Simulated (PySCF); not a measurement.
# How the functional moves excitation energies

Borole, C4H5B.
Cartesian coordinates in Å at the PBE0-D3(BJ)/def2-SVP level; atoms count from 1:
```
atom  x, y, z in Å
B1    -0.0817    1.2847    0.1124
C2    -1.2622    0.2609   -0.1465
C3    -0.6863   -0.9541   -0.1891
C4     0.8084   -0.8747    0.0133
C5     1.2248    0.3924    0.1889
H6    -0.1609    2.4844    0.2329
H7    -2.3334    0.4279   -0.2710
H8    -1.1959   -1.9108   -0.3492
H9     1.4377   -1.7716    0.0107
H10    2.2673    0.6704    0.3524
```

Linear-response calculations in the def2-SVPD basis (PySCF; singlets by full response, triplets Tamm–Dancoff, core orbitals frozen in the response; HF means time-dependent Hartree–Fock). 'Strongest' is the level of largest summed f among the singlets computed (10 roots, of which the last may lack a degenerate partner); it can jump between rows when another state enters that window. S1 is the lowest singlet of each run and needn't be the same state throughout; f(S1) is that of one state. Isolated species at its PBE0-D3(BJ)/def2-SVP geometry, gas phase.

| functional | kind | S1 (eV) | f(S1) | strongest (eV) | T1 (eV) | HOMO (eV) | gap (eV) | ionisation energy, ΔSCF (eV) |
| --- | --- | --- | --- | --- | --- | --- | --- | --- |
| LDA | LDA | 2.10 | 0.002 | 7.14 | 1.40 | -5.90 | 1.69 | 9.11 |
| PBE | GGA | 2.16 | 0.002 | 7.16 | 1.34 | -5.70 | 1.76 | 8.83 |
| B3LYP | global hybrid, 20% exact exchange | 2.33 | 0.003 | 7.44 | 1.40 | -6.45 | 3.31 | 8.78 |
| PBE0 | global hybrid, 25% exact exchange | 2.39 | 0.003 | 7.61 | 1.36 | -6.68 | 3.72 | 8.78 |
| BHandHLYP | global hybrid, 50% exact exchange | 2.56 | 0.005 | 6.46 | 1.40 | -7.47 | 5.62 | 8.56 |
| CAM-B3LYP | range-separated hybrid | 2.47 | 0.004 | 7.78 | 1.43 | -7.93 | 6.15 | 8.83 |
| wB97X-D | range-separated hybrid | 2.54 | 0.004 | 7.89 | 1.54 | -8.48 | 7.41 | 8.79 |
| HF | Hartree–Fock | 2.87 | 0.010 | 7.35 | 1.20 | -8.66 | 9.43 | not settled |

Q: What does LC-wPBE (range-separated hybrid) give?

A: S1 (eV) 2.70, f(S1) 0.004, strongest (eV) 8.24, T1 (eV) 1.46, HOMO (eV) -9.31, gap (eV) 8.68, ionisation energy, ΔSCF (eV) 8.95. S1 runs from 2.10 eV (LDA) to 2.87 eV (HF), a spread of 0.77 eV, while the orbital gap spreads over 7.7 eV. Along PBE (0%), B3LYP (20%), PBE0 (25%), BHandHLYP (50%), HF (100%) S1 rises with the share of exact exchange. −ε(HOMO) comes closest to its own ΔSCF ionisation energy with wB97X-D (-0.31 eV) and misses most with LDA (-3.21 eV). 'Not settled' means that the ion's SCF failed to converge or may have ended in another state than the lowest.

Time and hardware: 9 timed runs behind this (inputs of 10 atoms) took 7.9 to 82 s of wall time each (median 58 s), on one thread (processor not recorded). For example: TDDFT HF/def2-SVPD, 7.9 s; TDDFT LDA/def2-SVPD, 37 s; TDDFT B3LYP/def2-SVPD, 49 s; TDDFT BHandHLYP/def2-SVPD, 58 s; TDDFT wB97X-D/def2-SVPD, 68 s; TDDFT CAM-B3LYP/def2-SVPD, 82 s. The times give a sense of scale, and aren't a controlled comparison.
